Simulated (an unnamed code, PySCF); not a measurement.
Species: nitrogen atom, N (charge 0, quartet).

Total electronic energies in hartree. Valence correlation only, unless marked. Open shells are spin-unrestricted. No spin-orbit coupling. No relativistic terms. FCI takes restricted orbitals. CBS marks a two-point X^-3 extrapolation of the correlation energy; Hartree-Fock from the larger set (for Q and 5 zeta extrapolated as (X+1)exp(-9√X)).

```json
[
 {"level": "RI-HF/def2-QZVPPD", "program": "unnamed code", "energy (Eh)": "-54.40442"},
 {"level": "M06-2X/def2-TZVPD", "program": "PySCF", "energy (Eh)": "-54.58717"},
 {"level": "CAM-B3LYP/def2-TZVPD", "program": "unnamed code", "energy (Eh)": "-54.58270"},
 {"level": "wB97X/def2-TZVPD", "program": "unnamed code", "energy (Eh)": "-54.59165"},
 {"level": "MP2/6-31G*", "program": "unnamed code", "energy (Eh)": "-54.45701"},
 {"level": "MP2/def2-TZVPP", "program": "unnamed code", "energy (Eh)": "-54.49761"},
 {"level": "MP2/CBS(aug-cc-pVTZ,aug-cc-pVQZ)", "program": "unnamed code", "energy (Eh)": "-54.5136"},
 {"level": "RI-MP2/cc-pVTZ", "program": "unnamed code", "energy (Eh)": "-54.49661"},
 {"level": "SCS-MP2/def2-SVP", "program": "unnamed code", "energy (Eh)": "-54.40166"},
 {"level": "SCS-MP2/def2-TZVPP", "program": "unnamed code", "energy (Eh)": "-54.49155"},
 {"level": "SCS-MP2/aug-cc-pVQZ", "program": "unnamed code", "energy (Eh)": "-54.50216"},
 {"level": "CCSD(T)/cc-pVDZ", "program": "PySCF", "energy (Eh)": "-54.47850"},
 {"level": "CCSD(T)/cc-pVTZ", "program": "unnamed code", "energy (Eh)": "-54.51471"},
 {"level": "FCI/6-31G", "program": "unnamed code", "energy (Eh)": "-54.41900"},
 {"level": "CCSD(T)/CBS(cc-pVQZ,cc-pV5Z)", "program": "unnamed code", "energy (Eh)": "-54.5306"}
]
```

Totals of different functionals don't rank their quality; only differences between species are comparable.

The unnamed code is a program for electronic structure.
